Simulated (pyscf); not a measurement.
# Routes from `[Cl][SnH]([Cl])[Cl]` + `[H][H]`

The step of row 1 breaks two bonds and forms two; that of row 2 breaks three (Sn–Cl, Sn–H and H–H) and forms two (H–Cl and a new H–H). Each was searched with GFN2-xTB (tblite) first. PySCF, gas phase, ωB97X-D3(BJ)/def2-SVP geometries. Energies: ωB97M-D3(BJ)/def2-TZVP, eV, from the separated reactants, singlet surface; ΔG‡ with ideal gas, 1 atm, RRHO with modes under 100 cm⁻¹ raised to 100, one conformer, R ln 2 for chiral ones without a mode under 150 cm⁻¹.

```
products                                        type   ΔE‡     ΔE  ΔG‡ 298 K  ΔG‡ 900 K  ν‡ (cm⁻¹)
------------------------------  --------------------  ----  -----  ---------  ---------  ---------
HCl + Cl–SnH₂–Cl                four-centre exchange  1.96  +0.63       2.30       3.03      1198i
HCl + Cl–Sn:–Cl [singlet] + H₂       multi-bond step  2.06  +0.39       2.39       3.10      1544i
```

Row 1: On the product side the descent ends in a complex (not fully relaxed), 0.22 eV under the separated species and 1.41 eV under the saddle at ωB97X-D3(BJ)/def2-TZVP. Row 2: On the product side the descent ends in a bound adduct (not fully relaxed), 0.39 eV under the separated species and 1.88 eV under the saddle at ωB97X-D3(BJ)/def2-TZVP. 

Plain bond fissions and candidates not yet searched are not listed, and one of them may be faster. Each barrier is that of the saddle found; lower ones may exist. Elements past Kr carry the def2 core potentials, without spin-orbit coupling.
